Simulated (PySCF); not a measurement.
Isomers of C3H3NO, one conformer each. Computed, not measured: core-valence-separated Tamm–Dancoff BHandHLYP/aug-pcX-1 (pcseg-1 on H) in PySCF, non-relativistic, gas phase, PBE0-D3(BJ)/def2-SVP geometry. BHandHLYP without relativity tends to put these K edges a few eV too low, so spacings mean more than positions.

P. `c1ccno1`
Q. `C=CN=C=O`

Main lines, eV (oscillator strength):
1. C K: 282.5 (0.057), 283.9 (0.062), 285.9 (0.010), 286.2 (0.025), 286.4 (0.087); N K: 399.6 (0.030), 399.7 (0.015), 401.5 (0.038); O K: 532.4 (0.037), 532.4 (0.033), 534.3 (0.007), 536.7 (0.014)
2. C K: 283.7 (0.046), 283.8 (0.065), 284.1 (0.070), 285.8 (0.013), 286.0 (0.016); N K: 397.9 (0.059), 400.8 (0.073); O K: 532.8 (0.033), 535.5 (0.052), 537.0 (0.017)
Listed: the first five lines at most of each edge with a tenth or more of its strongest line's intensity; roots within 0.03 eV on the same or equivalent atoms are summed. Only the lowest roots were sought, and the top ones are left out.

Task: Which spectrum belongs to which isomer?

Result: 1 = Q, 2 = P.
- P: first C line listed at 283.7 eV, hole on the aromatic CH next to a ring nitrogen (1s→π*); first N line listed at 397.9 eV, hole on the pyridine-type nitrogen (1s→π*); first O line listed at 532.8 eV, hole on the ring oxygen (1s→π*).
- Q: first C line listed at 282.5 eV, hole on the terminal =CH2 carbon (1s→π*); first N line listed at 399.6 eV, hole on the isocyanate nitrogen; first O line listed at 532.4 eV, hole on the oxygen bonded to C.

Task: What are the ground-state energies of the isomers at BHandHLYP/aug-pcX-1 (pcseg-1 on H), relative to the lowest?

Result: P 111.8, Q 0.0 kJ/mol (electronic energies on these geometries, no dispersion or zero-point terms).

Timing: of two timed runs behind this (inputs of 8 atoms), the shorter needed 7.9 s of wall time and the longer 17 s, on one thread of Arm Neoverse V1 (where recorded). Some hosts were shared, so the times are rough.
